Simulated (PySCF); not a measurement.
# How good is the calculation?

Molfile (atoms numbered from 1):
```
C3H7F
     RDKit          3D

 11 10  0  0  0  0  0  0  0  0999 V2000
   -1.1421    0.0238    0.6150 C   0  0  0  0  0  0  0  0  0  0  0  0
   -0.0635   -0.5220   -0.3063 C   0  0  0  0  0  0  0  0  0  0  0  0
    1.1406    0.3837   -0.3428 C   0  0  0  0  0  0  0  0  0  0  0  0
    2.1042   -0.1246   -1.1962 F   0  0  0  0  0  0  0  0  0  0  0  0
   -0.7743    0.1321    1.6390 H   0  0  0  0  0  0  0  0  0  0  0  0
   -2.0065   -0.6412    0.6434 H   0  0  0  0  0  0  0  0  0  0  0  0
   -1.4904    1.0053    0.2825 H   0  0  0  0  0  0  0  0  0  0  0  0
    0.2537   -1.5154    0.0245 H   0  0  0  0  0  0  0  0  0  0  0  0
   -0.4507   -0.6319   -1.3234 H   0  0  0  0  0  0  0  0  0  0  0  0
    1.5937    0.4806    0.6498 H   0  0  0  0  0  0  0  0  0  0  0  0
    0.8732    1.3831   -0.7031 H   0  0  0  0  0  0  0  0  0  0  0  0
  1  2  1  0
  2  3  1  0
  3  4  1  0
  1  5  1  0
  1  6  1  0
  1  7  1  0
  2  8  1  0
  2  9  1  0
  3 10  1  0
  3 11  1  0
M  END
```

The experiment to reproduce: δ 19F F4 -218.6 ppm (measured; G. Saielli, R. Bini, A. Bagno, Computational 19F NMR. 2. Organic compounds, RSC Adv. 2014, ESI (exp. from Berger-Braun-Kalinowski 1994 and Everett 1995)).
δ 13C C3 85.2; C2 23.6; C1 9.2; δ 1H H10/H11 4.30; H8/H9 1.68; H5/H6/H7 0.97 ppm (measured; solution, not stated per compound (mostly CDCl3 or CCl4); Pretsch, Buehlmann, Badertscher, Structure Determination of Organic Compounds, 4th ed. (2009)).

[PySCF 2.14.0 with density-fitted response routines: shielding tensors at PBE0/pcSseg-2 (GIAO); structure optimised with PBE0-D3(BJ)/def2-TZVP; one averaged value for each set of equivalent atoms; relativity neglected; no solvent; one conformer]

Problem. How close does the calculation come?

Solution. 
Reference values: measured (G. Saielli, R. Bini, A. Bagno, Computational 19F NMR. 2. Organic compounds, RSC Adv. 2014, ESI (exp. from Berger-Braun-Kalinowski 1994 and Everett 1995)).
| atoms | quantity | reference | computed | computed, scaled |
| --- | --- | --- | --- | --- |
| F4 | δ 19F vs CFCl3 | -218.6 | -234.0 | -212.5 |

Reference values: measured (solution, not stated per compound (mostly CDCl3 or CCl4); Pretsch, Buehlmann, Badertscher, Structure Determination of Organic Compounds, 4th ed. (2009)).
```json
{"atoms": "C3", "quantity": "δ 13C", "reference": "85.2", "computed": "91.3", "computed, scaled": "84.5"}
{"atoms": "C2", "quantity": "δ 13C", "reference": "23.6", "computed": "28.0", "computed, scaled": "25.0"}
{"atoms": "C1", "quantity": "δ 13C", "reference": "9.2", "computed": "9.7", "computed, scaled": "7.8"}
{"atoms": "H10/H11", "quantity": "δ 1H", "reference": "4.30", "computed": "4.32", "computed, scaled": "4.17"}
{"atoms": "H8/H9", "quantity": "δ 1H", "reference": "1.68", "computed": "1.76", "computed, scaled": "1.80"}
{"atoms": "H5/H6/H7", "quantity": "δ 1H", "reference": "0.97", "computed": "0.82", "computed, scaled": "0.93"}
```

Computed shifts are σ(ref) − σ with the named reference compound (TMS for H and C) calculated as an isolated molecule at the same level. The measured values may be among those fitted. Shieldings were converted by linear fits to measured shifts (mostly CDCl3, TMS scale, for H and C): 13C: δ = 173.50 − 0.940σ (rms 2.1 ppm, 507 shifts, 2.1 ppm with the 1 outlier that the fit left out); 1H: δ = 29.34 − 0.925σ (rms 0.15 ppm, 293 shifts, 0.16 ppm with the 4 outliers that the fit left out); 19F: δ = 153.65 − 0.920σ +9.4 on sp3 carbon (rms 4.1 ppm, 128 shifts, 5.2 ppm with the 5 outliers that the fit left out vs CFCl3, solution or neat liquid). Occasional misses reach two or three times the rms, and more in compound classes unlike the fitted ones.

Problem. How far are the unscaled 13C shifts from the references?

Solution. Mean signed difference +3.67 ppm, mean absolute 3.67 ppm over 3 comparisons; the largest is +6.1 ppm at C3 (sp3 CH2 bonded to F).

Problem. How far are the unscaled 1H shifts from the references?

Solution. Mean signed difference -0.02 ppm, mean absolute 0.08 ppm over 3 comparisons; the largest is -0.15 ppm at H5/H6/H7 (hydrogen on a methyl carbon).

7 of the 8 published NMR values on file for this molecule are compared.

Run time: the PBE0/pcSseg-2 NMR shielding run behind this (11 atoms in its input) needed 14 s on one thread of Intel Xeon 6975P-C, with a peak memory of 1.1 GiB. The host was shared with other jobs.
